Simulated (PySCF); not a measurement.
# LiO (lithium oxide) at 6 levels

We compute a comparison of 6 runs (UB3LYP/6-31G*, U-wB97M-V/def2-TZVPPD, U-wB97X/def2-TZVPPD, UCAM-B3LYP/def2-TZVPPD, UM06-L/def2-TZVPPD, UCCSD(T)/def2-TZVPPD) of LiO (lithium oxide). Input form: a Python script.

The calculation is run with PySCF 2.14.0.

4 further runs of the same task are left out: 4 set aside as unsound or not needed.

### Step 1. Starting point

The species is LiO (2 atoms), meant as a doublet with charge 0. As SMILES, `[Li][O]`. The Li1–O2 distance was set to 3.025 Å, away from the relaxed value.

### Step 2. The energy at UB3LYP/6-31G(d) (spherical functions) (run 1)

The input, run.py:

```python
from pyscf import gto, dft

molecule = gto.M(
    atom='''
Li     0.000000     0.000000    -2.649320
O      0.000000     0.000000     3.067479
''',
    basis='6-31g*',
    verbose=3,
    max_memory=1860,
    unit='bohr',
    charge=0,
    spin=1,
)

myscf = dft.UKS(molecule, xc='b3lyp')
myscf.conv_tol = 1e-10
myscf.grids.level = 5
myscf.kernel()
if not myscf.converged:
    myscf = myscf.newton().run(myscf.mo_coeff, myscf.mo_occ)

etot = myscf.e_tot
print('E(%s) = %.9f' % ('B3LYP', etot))
```

Launch:

```sh
$ OMP_NUM_THREADS=1 python run.py
```

The log of the run:

```text
WARN: HOMO -0.357668446484059 >= LUMO -0.357668446484062

converged SCF energy = -82.5933108035421  <S^2> = 1.1088756  2S+1 = 2.3314164
E(B3LYP) = -82.593310804
```

Wall time 6 s (1 thread of Arm Neoverse V2, shared host); peak memory 0.2 GiB.

### Step 3. The energy at U-wB97M-V/def2-TZVPPD (run 2)

The input, run.py:

```python
from pyscf import gto, dft

molecule = gto.M(
    atom='''
Li     0.000000     0.000000    -2.649320
O      0.000000     0.000000     3.067479
''',
    verbose=3,
    charge=0,
    spin=1,
    max_memory=1860,
    unit='bohr',
    basis='def2-tzvppd',
)

myscf = dft.UKS(molecule, xc='wb97m-v')
myscf.conv_tol = 1e-10
myscf.nlcgrids.level = 1
myscf.grids.level = 5
myscf.kernel()
if not myscf.converged:
    myscf = myscf.newton().run(myscf.mo_coeff, myscf.mo_occ)

etot = myscf.e_tot
print(f'total energy: {etot:.8f} hartree')
```

Launch:

```sh
$ OMP_NUM_THREADS=1 python run.py
```

The log of the run:

```text
WARN: HOMO -0.383849361479863 >= LUMO -0.383849361479886

converged SCF energy = -82.6028487783425  <S^2> = 0.79807398  2S+1 = 2.0475097
total energy: -82.60284878 hartree
```

Run time: 23 s. Hardware: 1 thread of Arm Neoverse V2, shared host; peak memory 0.34 GiB.

Runs 3 to 5 aren't shown in full; the table further down has their settings and results.

### Step 4. A single-point energy at UCCSD(T)/def2-TZVPPD (run 6)

The input, run.py:

```python
from pyscf import gto, cc

mol = gto.M(
    atom='''
Li     0.000000     0.000000    -2.649320
O      0.000000     0.000000     3.067479
''',
    verbose=3,
    max_memory=1860,
    spin=1,
    basis='def2-tzvppd',
    unit='bohr',
)

mf = mol.UHF()
mf.conv_tol = 1e-10
mf.kernel()
if not mf.converged:
    mf = mf.newton().run(mf.mo_coeff, mf.mo_occ)

mycc = cc.CCSD(mf, frozen=1)
mycc.kernel()
e_t = mycc.ccsd_t()
e_final = mycc.e_tot + e_t
print('E = %.10f Eh' % e_final)
```

Launch:

```sh
$ OMP_NUM_THREADS=1 python run.py
```

The log of the run:

```text
SCF not converged.
SCF energy = -82.2150957543674 after 50 cycles  <S^2> = 0.76990312  2S+1 = 2.0198051
converged SCF energy = -82.2491158871893  <S^2> = 1.6826395  2S+1 = 2.7803881
E(UCCSD) = -82.4803642320675  E_corr = -0.2312483448782273
UCCSD(T) correction = -0.00621576211439679
E = -82.4865799942 Eh
```

Wall time 18 s (1 thread of Arm Neoverse V2, shared host); peak memory 0.75 GiB.

### Step 5. All runs side by side

| run | level | nlc grid | integration grid | energy (Eh) | dipole moment (D) of the reference | HOMO energy (eV) | LUMO energy (eV) | wall time |
| --- | --- | --- | --- | --- | --- | --- | --- | --- |
| 1 | UB3LYP/6-31G* (spherical functions) | – | 5 | -82.593311 | 6.71 | -4.23 | -2.60 | 6 s |
| 2 | U-wB97M-V/def2-TZVPPD | 1 | 5 | -82.602849 | 11.31 | -6.53 | -1.87 | 23 s |
| 3 | U-wB97X/def2-TZVPPD | – | 5 | -82.610266 | 11.86 | -6.60 | -1.02 | 7.8 s |
| 4 | UCAM-B3LYP/def2-TZVPPD | – | 5 | -82.595098 | 10.83 | -5.69 | -2.13 | 8.1 s |
| 5 | UM06-L/def2-TZVPPD | – | 5 | -82.631293 | 10.51 | -2.94 | – | 32 s |
| 6 | UCCSD(T)/def2-TZVPPD | – | – | -82.486580 | 0.79 | -5.42 | 0.52 | 18 s |

### Step 6. Results

| quantity | value |
| --- | --- |
| run 6: total energy | -82.48658 Eh |
| run 6: dipole moment (Hartree–Fock density) | 0.79 D |
| run 6: HOMO energy (Hartree–Fock orbitals) (highest over α and β) | -5.42 eV |
| run 6: LUMO energy (Hartree–Fock orbitals) (lowest over α and β) | 0.52 eV |
| run 6: correlation energy (1 core orbital frozen) | -237.5 mEh |
| run 6: (T) correction | -6.22 mEh |
| run 6: ⟨S²⟩ of the reference determinant | 1.683 |
| run 6: T1 diagnostic | 0.247 |

**Reading.** Over runs 1, 2, 3, 4, 5 the dipole moment (its size) runs from 6.71 D (UB3LYP/6-31G*) to 11.86 D (U-wB97X/def2-TZVPPD). The two ends differ in method and basis. Totals of different functionals can't be ranked against each other. Spin contamination of the reference: run 6 ⟨S²⟩ = 1.68, run 1 ⟨S²⟩ = 1.11. Where it is this large, the reference is a mixture of spin states, and values that rest on it are in doubt. All runs together took 95 s, the longest 32 s.
